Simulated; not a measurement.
Program: an electronic-structure code.

Input file:

```yaml
crystal:
  periodic: [false, false, false]
  atoms:
    - { symbol: C, position_ang: [-0.18834, 0.885632, 0.550209] }
    - { symbol: O, position_ang: [1.020782, 0.189495, 0.39112] }
    - { symbol: C, position_ang: [1.021991, -1.007112, -0.4168] }
    - { symbol: "N", position_ang: [-0.174664, -1.236234, -0.879159] }
    - { symbol: H, position_ang: [-0.984507, 0.265513, 1.012645] }
    - { symbol: H, position_ang: [0.007429, 1.766253, 1.195721] }
    - { symbol: H, position_ang: [-0.617128, 1.22979, -0.414145] }
    - { symbol: H, position_ang: [-0.085563, -2.093348, -1.439591] }
total_charge: -1
basis:
  gaussian: { orbitals: def2-SVP }
hamiltonian:
  xc: b3lyp
  dispersion: d4
neb:
  order_check: false
  images: 5
  f_tol: 0.05
  max_iterations: 8
  final_atoms:
    - { symbol: H, position_ang: [0.08262061, -2.43960387, -0.70738629] }
    - { symbol: H, position_ang: [-0.12672269, 2.0344197, 0.62648199] }
    - { symbol: H, position_ang: [-0.20026153, 0.38862122, 1.37143682] }
    - { symbol: H, position_ang: [-1.22377944, 0.74832673, -0.01568533] }
    - { symbol: "N", position_ang: [-0.05158276, -1.48356057, -0.35436025] }
    - { symbol: C, position_ang: [0.91466635, -0.78657192, -0.88238868] }
    - { symbol: O, position_ang: [0.82514077, 0.58860108, -0.45175578] }
    - { symbol: C, position_ang: [-0.2200813, 0.94975663, 0.41365753] }
  initial_path: idpp
```

Launched with:

```bash
$ dft run input.yaml --threads 1 --pin off --max-ram 2048MiB --backend cpu --events-out ev --progress --plain --runs-dir out
```

**Question.** Does this input run?

**Answer.** The program refused the input.

```
Error: 8 input errors — fix all and re-run
  1. invalid value for `neb.final_atoms`: atom 0 is H but atom 0 of crystal.atoms is C — the final endpoint must list the same atoms in the same order
  2. invalid value for `neb.final_atoms`: atom 1 is H but atom 1 of crystal.atoms is O — the final endpoint must list the same atoms in the same order
  3. invalid value for `neb.final_atoms`: atom 2 is H but atom 2 of crystal.atoms is C — the final endpoint must list the same atoms in the same order
  4. invalid value for `neb.final_atoms`: atom 3 is H but atom 3 of crystal.atoms is N — the final endpoint must list the same atoms in the same order
  5. invalid value for `neb.final_atoms`: atom 4 is N but atom 4 of crystal.atoms is H — the final endpoint must list the same atoms in the same order
  6. invalid value for `neb.final_atoms`: atom 5 is C but atom 5 of crystal.atoms is H — the final endpoint must list the same atoms in the same order
  7. invalid value for `neb.final_atoms`: atom 6 is O but atom 6 of crystal.atoms is H — the final endpoint must list the same atoms in the same order
  8. invalid value for `neb.final_atoms`: atom 7 is C but atom 7 of crystal.atoms is H — the final endpoint must list the same atoms in the same order
```

The B3LYP-D4/def2-SVP path search behind this (8 atoms in its input) lasted 0.03 s of wall time on one thread of Intel Xeon Platinum 8488C (Sapphire Rapids), with a peak memory of 0.05 GiB. The host was shared, and the program was a development build.
